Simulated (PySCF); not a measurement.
# OH (SMILES [OH]): UPBE/aug-cc-pVTZ

What is the vertical doublet–quartet gap of OH at UPBE/aug-cc-pVTZ? Input form: a Python script.

Program for the calculation: PySCF 2.14.0.

2 further runs of the same task are left out: 2 set aside as unsound or not needed. Runs told in other sessions of the task aren't counted.

**1. The molecule**

The species is OH (2 atoms), meant as a doublet with charge 0. SMILES: `[OH]`. The coordinates come from a GFN2-xTB relaxation.

Bond lengths: O1–H2 0.963 Å.

**2. The energy at UPBE/aug-cc-pVTZ**

calc.py reads:

```python
# [OH]
from pyscf import gto, dft

system = gto.Mole()
system.atom = [
    ('O', (0.411770, -0.131830, 0.212430)),
    ('H', (-0.411770, 0.131830, -0.212430)),
]
system.spin = 1
system.max_memory = 1860
system.verbose = 3
system.basis = 'aug-cc-pvtz'
system.build()

ks = dft.UKS(system)
ks.xc = 'pbe'
ks.conv_tol = 1e-10
ks.grids.level = 5
ks.kernel()
if not ks.converged:
    ks = ks.newton().run(ks.mo_coeff, ks.mo_occ)

e_tot = ks.e_tot
print('E(%s) = %.9f' % ('PBE', e_tot))
```

On the command line:

```
OMP_NUM_THREADS=1 python calc.py
```

The program printed:

```text
WARN: HOMO -0.36538146095349 >= LUMO -0.365381460953493

converged SCF energy = -75.6821953950851  <S^2> = 0.75229176  2S+1 = 2.0022904
E(PBE) = -75.682195395
```

Wall time 5.4 s (1 thread of Arm Neoverse V1, shared host); peak memory 0.32 GiB.

**3. The quartet**

job.py reads:

```python
from pyscf import gto, dft

mol = gto.M(
    atom='''
O      0.778133    -0.249123     0.401435
H     -0.778133     0.249123    -0.401435
''',
    spin=3,
    verbose=3,
    max_memory=1860,
    basis='aug-cc-pvtz',
    charge=0,
    unit='bohr',
)

calc0 = dft.UKS(mol, xc='pbe')
calc0.conv_tol = 1e-10
calc0.grids.level = 5
calc0.kernel()
if not calc0.converged:
    calc0 = calc0.newton().run(calc0.mo_coeff, calc0.mo_occ)

e_tot = calc0.e_tot
print('E = %.10f Eh' % e_tot)
```

On the command line:

```
OMP_NUM_THREADS=1 python job.py
```

The program printed:

```text
WARN: HOMO -0.0274356352148253 >= LUMO -0.365381371529058

WARN: HOMO -0.153932825783741 >= LUMO -0.572764448953162

WARN: HOMO -0.109419333862695 >= LUMO -0.436890590042148

WARN: HOMO -0.0996921314549635 >= LUMO -0.412840536073973

WARN: HOMO -0.101884349217549 >= LUMO -0.415034799382342

WARN: HOMO -0.10156457347666 >= LUMO -0.415345972497306

WARN: HOMO -0.101608747511827 >= LUMO -0.415368364544612

WARN: HOMO -0.101602470532208 >= LUMO -0.415363542143226

WARN: HOMO -0.101603803365347 >= LUMO -0.415365332755984

WARN: HOMO -0.101603567849502 >= LUMO -0.415364910434871

converged SCF energy = -75.4023751891041  <S^2> = 3.7523059  2S+1 = 4.0011528
E = -75.4023751891 Eh
```

Run time: 4.5 s. Hardware: 1 thread of Arm Neoverse V1, shared host; peak memory 0.32 GiB.

**4. Outcome**

Level: UPBE/aug-cc-pVTZ.

| quantity | value |
| --- | --- |
| doublet: total energy | -75.68220 Eh |
| doublet: dipole moment | 1.59 D |
| doublet: HOMO energy (highest over α and β) | -7.39 eV |
| doublet: LUMO energy (lowest over α and β) | -6.47 eV |
| doublet: ⟨S²⟩ | 0.752 |
| quartet: total energy | -75.40238 Eh |
| quartet: dipole moment | 2.73 D |
| quartet: HOMO energy (highest over α and β) | -2.76 eV |
| quartet: ⟨S²⟩ | 3.752 |
| vertical energy of the quartet above the doublet | 7.614 eV |

At this shape the quartet lies 7.61 eV (735 kJ/mol) above the doublet.
